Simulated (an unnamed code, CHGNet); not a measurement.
For Si (P6₃/mmc, No. 194; start mp-165; another form than the element's usual one), the machine-learned potential CHGNet-r²SCAN (trained on r²SCAN data) gives:

| Property | Result |
|---|---|
| lattice constant a | 3.835 Å |
| c axis length | 6.332 Å |

Question: What does PBE-D3(BJ) in the unnamed code (plane waves, PAW) give for the same quantities?

Answer: 
- lattice constant a: 3.816 Å (decreases by 0.5 %)
- lattice parameter c: 6.313 Å (decreases by 0.3 %)

Changes are worked out from the printed values.

Unless a cell is named, each level is at its own relaxed cell (CHGNet-r²SCAN 20.16, PBE-D3(BJ) 19.90 Å³/atom).

Caveats: the relaxation could not lower the start's symmetry, so the cell can be a saddle point above a distorted one (CHGNet-r²SCAN, PBE-D3(BJ)). The unnamed code's density-functional and Hartree–Fock values are scalar-relativistic unless marked +SOC, with PAW data made under PBE.

A start named mp-… is a Materials Project structure, which can be a computed phase never made.

The unnamed code is a program for electronic structure.
